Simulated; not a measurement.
Abstraction of H: C2H3F3 + C3H7S → C2H2F3 + C3H8S

Species: C2H3F3 `CC(F)(F)F`, singlet; C3H7S `CC(C)[S]`, doublet; C2H2F3 `[CH2]C(F)(F)F`, doublet; C3H8S (2-propanethiol) `CC(C)S`, singlet. A radical takes H: the energy is the difference in strength between the C–H bond broken and the S–H bond made.

Shapes, held fixed at every level: PBE0-D4/def2-TZVP. Flexible molecules stand in one conformer, not always the lowest. Programs: an electronic-structure code. The zero-point and thermal change to 298 K, harmonic and unscaled (PBE0-D4/def2-TZVP), is -11.4 kJ/mol.

Task: Estimate ΔH(298 K) of this reaction.

Result: The highest level, CCSD(T)/CBS estimate, gives ΔH(298 K) = +75.3 kJ/mol; the levels span +64.7 to +84.9. The column of differences is taken from that level and isn't an error. No measured value is set beside it here. Open shells run unrestricted unless RO is named. The CBS estimate extrapolates MP2 from def2-TZVPP and def2-QZVPP and adds CCSD(T) − MP2 in the triple-zeta set, cores frozen. Core time is wall time times threads, on shared x86 and Arm servers, and rough.

| level | kind | ΔH(298 K) (kJ/mol) | less CCSD(T)/CBS estimate | core time (sum over the molecules) |
| --- | --- | --- | --- | --- |
| HF/def2-SVP | Hartree–Fock | +80.4 | +5.1 | – |
| SPW92/def2-TZVPP | LDA | +76.2 | +0.9 | 36 s |
| r2SCAN-D4/def2-TZVPP | meta-GGA | +64.7 | -10.6 | 2.2 min |
| BHLYP-D4/def2-TZVPP | global hybrid | +77.4 | +2.1 | 84 s |
| CCSD(T)/def2-SVP | coupled cluster or CI | +84.9 | +9.6 | 1.8 min |
| CCSD/def2-TZVPP | coupled cluster or CI | +78.2 | +2.9 | – |
| CCSD(T)/CBS estimate | coupled cluster or CI | +75.3 | 0.0 | 1.8 h |

Timing: 24 of the runs behind this (inputs of 7 to 12 atoms) took 0.7 s to 18 min of wall time each (median 9.5 s), on 2 to 4 threads of Arm Neoverse V1 (where recorded). Among them: BHLYP-D4/def2-TZVPP single point (4 runs), 1.5 to 15 s each; CCSD(T)/def2-TZVPP single point (4 runs), 29 s to 18 min each. The times give a sense of scale, and aren't a controlled comparison. Some hosts were shared, so the times are rough. The program was a development build.
